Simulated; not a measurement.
**AlH5NP: rigid scan of one bond length from a Python script**

How does the energy of AlH5NP change as one bond is stretched? A script is to give a rigid scan of one bond length; the system is AlH5NP. SMILES: N[PH][AlH2].

Program: an electronic-structure code through its Python package. Level of theory: PBE0+D3(BJ)/def2-SVP. These are calculated values, not measurements.

### Step 1. The structure

Bond lengths: N1–P2 1.771 Å, P2–Al3 2.313 Å, N1–H4 1.061 Å, N1–H5 1.047 Å, P2–H6 1.471 Å, Al3–H7 1.653 Å, Al3–H8 1.570 Å. Angles: N1–P2–Al3 92.2°, N1–P2–H6 95.4°, Al3–P2–H6 95.1°, P2–N1–H4 104.7°, P2–N1–H5 110.9°, H4–N1–H5 100.0°, P2–Al3–H7 120.1°, P2–Al3–H8 122.8°, H7–Al3–H8 117.1°.

No structure file is read: the coordinates are typed or built in the script.

### Step 2. Script

Contents of scan_alh5np.py:

```python
"""Potential curve of AlH5NP along one bond."""

import dft
from ase import Atoms
import matplotlib.pyplot as plt
import numpy as np

atoms = Atoms(["N", "P", "Al", "H", "H", "H", "H", "H"], positions=[
    (-1.2389, 0.3148, -0.7659),
    (-0.7055, 0.3765, 0.9217),
    (1.0581, -1.0624, 0.5088),
    (-2.0352, 1.0133, -0.822),
    (-0.5439, 0.7804, -1.3948),
    (0.0898, 1.6053, 0.7712),
    (2.6089, -0.4912, 0.498),
    (0.8588, -2.5939, 0.2272),
])
mol = dft.Crystal.molecule_from_ase(atoms)

symbols = [site.symbol for site in mol.cartesian_sites]
start = np.array([site.position_ang for site in mol.cartesian_sites])
axis = (start[0] - start[1]) / np.linalg.norm(start[0] - start[1])
moving = [0, 3, 4]
lengths, energies = [1.51, 1.63, 1.77, 1.95, 2.21, 2.66, 3.19, 3.9], []
for length in lengths:
    xyz = start.copy()
    xyz[moving] += (length - np.linalg.norm(start[0] - start[1])) * axis
    point = dft.Crystal.molecule()
    for symbol, place in zip(symbols, xyz):
        point = point.atom(symbol, place.tolist())
    model = point.calculation()
    model = model.basis(gaussian="def2-SVP")
    model = model.functional("PBE0", dispersion="d3bj")
    r = model.run().report
    energies.append(r["free_energy_ev"])
    print(f"r = {length:6.3f} A  E = {energies[-1]:.5f} eV  <S^2> = {abs(r['mean_field']['state']['spin_squared']):.3f}")

print("energy above the lowest point (eV):", [round(e - min(energies), 3) for e in energies])
plt.figure(figsize=(4.5, 3))
plt.plot(lengths, np.array(energies) - min(energies), "o-")
plt.xlabel("bond length (A)")
plt.ylabel("E - E(min) (eV)")
plt.tight_layout()
plt.savefig("scan.png", dpi=100)
```

### Step 3. What the engine is handed

The package turns the script's settings into the engine's input (first run):

```yaml
crystal:
  periodic: [false, false, false]
  atoms:
    - { symbol: "N", position_ang: [-1.1602995615096563, 0.3238919517338849, -0.5172196475509863] }
    - { symbol: P, position_ang: [-0.7055, 0.3765, 0.9217] }
    - { symbol: Al, position_ang: [1.0581, -1.0624, 0.5088] }
    - { symbol: H, position_ang: [-1.9565995615096565, 1.022391951733885, -0.5733196475509862] }
    - { symbol: H, position_ang: [-0.4652995615096564, 0.7894919517338849, -1.1461196475509863] }
    - { symbol: H, position_ang: [0.0898, 1.6053, 0.7712] }
    - { symbol: H, position_ang: [2.6089, -0.4912, 0.498] }
    - { symbol: H, position_ang: [0.8588, -2.5939, 0.2272] }
basis:
  gaussian:
    orbitals: def2-SVP
hamiltonian:
  xc: pbe0
  dispersion: d3bj
```

### Step 4. Running it

On the command line:

```sh
$ python scan_alh5np.py
```

Log:

```text
r =  1.510 A  E = -17440.42351 eV  <S^2> = 0.000
r =  1.630 A  E = -17441.44385 eV  <S^2> = 0.000
r =  1.770 A  E = -17441.80935 eV  <S^2> = 0.000
r =  1.950 A  E = -17441.61747 eV  <S^2> = 0.000
r =  2.210 A  E = -17440.84878 eV  <S^2> = 0.000
r =  2.660 A  E = -17439.43520 eV  <S^2> = 0.000
r =  3.190 A  E = -17438.21443 eV  <S^2> = 0.000
r =  3.900 A  E = -17437.28604 eV  <S^2> = 0.000
energy above the lowest point (eV): [1.386, 0.366, 0.0, 0.192, 0.961, 2.374, 3.595, 4.523]
```

Run time: 16 s. Hardware: 1 thread of Arm Neoverse V1, shared host; peak memory 0.24 GiB.

### Step 5. What changed from run to run

The engine's inputs for some of the other runs:

Run 5, against run 1:

```diff
@@ -4 +4 @@
-    - { symbol: "N", position_ang: [-1.1602995615096563, 0.3238919517338849, -0.5172196475509863] }
+    - { symbol: "N", position_ang: [-1.3711337953220797, 0.29950411478932826, -1.1842684907865428] }
@@ -7,2 +7,2 @@
-    - { symbol: H, position_ang: [-1.9565995615096565, 1.022391951733885, -0.5733196475509862] }
-    - { symbol: H, position_ang: [-0.4652995615096564, 0.7894919517338849, -1.1461196475509863] }
+    - { symbol: H, position_ang: [-2.1674337953220797, 0.9980041147893283, -1.2403684907865427] }
+    - { symbol: H, position_ang: [-0.6761337953220798, 0.7651041147893282, -1.8131684907865426] }
```

Run 6, against run 1:

```diff
@@ -4 +4 @@
-    - { symbol: "N", position_ang: [-1.1602995615096563, 0.3238919517338849, -0.5172196475509863] }
+    - { symbol: "N", position_ang: [-1.506670088487209, 0.28382621961068466, -1.613085604295115] }
@@ -7,2 +7,2 @@
-    - { symbol: H, position_ang: [-1.9565995615096565, 1.022391951733885, -0.5733196475509862] }
-    - { symbol: H, position_ang: [-0.4652995615096564, 0.7894919517338849, -1.1461196475509863] }
+    - { symbol: H, position_ang: [-2.3029700884872093, 0.9823262196106848, -1.669185604295115] }
+    - { symbol: H, position_ang: [-0.8116700884872092, 0.7494262196106847, -2.241985604295115] }
```

Run 7, against run 1:

```diff
@@ -4 +4 @@
-    - { symbol: "N", position_ang: [-1.1602995615096563, 0.3238919517338849, -0.5172196475509863] }
+    - { symbol: "N", position_ang: [-1.6663017226594725, 0.2653611430669489, -2.118136871316322] }
@@ -7,2 +7,2 @@
-    - { symbol: H, position_ang: [-1.9565995615096565, 1.022391951733885, -0.5733196475509862] }
-    - { symbol: H, position_ang: [-0.4652995615096564, 0.7894919517338849, -1.1461196475509863] }
+    - { symbol: H, position_ang: [-2.4626017226594725, 0.963861143066949, -2.174236871316322] }
+    - { symbol: H, position_ang: [-0.9713017226594726, 0.7309611430669489, -2.747036871316322] }
```

### Step 6. What each run gave

From the records of these 8 runs:

```csv
run,distance (Å),energy from run 3 (eV),SCF cycles,CPU time (s)
1,1.51,1.3858,17,2
2,1.63,0.3655,17,1.9
3,1.77,0.0000,17,1.9
4,1.95,0.1919,17,1.9
5,2.21,0.9606,18,1.8
6,2.66,2.3742,19,1.8
7,3.19,3.5949,22,1.8
8,3.90,4.5233,15,2
```

### Step 7. What came out

```
                  quantity     value
             runs compared         8
           range of energy  4.523 eV
lowest point, distance (Å)      1.77
```

What this shows: The lowest point, at 1.77, lies inside the range. The ends stand 1.39 and 4.52 eV above it. The distance scanned is the script's pair 1, 0. Notes:
- The rest of the molecule is held rigid at a force-field or estimated start geometry, and the basis set is modest; single-reference methods fail as a bond breaks.
- The orbitals are restricted, so S² is zero by construction.
- Toward dissociation an unrestricted state lies under the restricted one, by 1 to 2 eV or more.
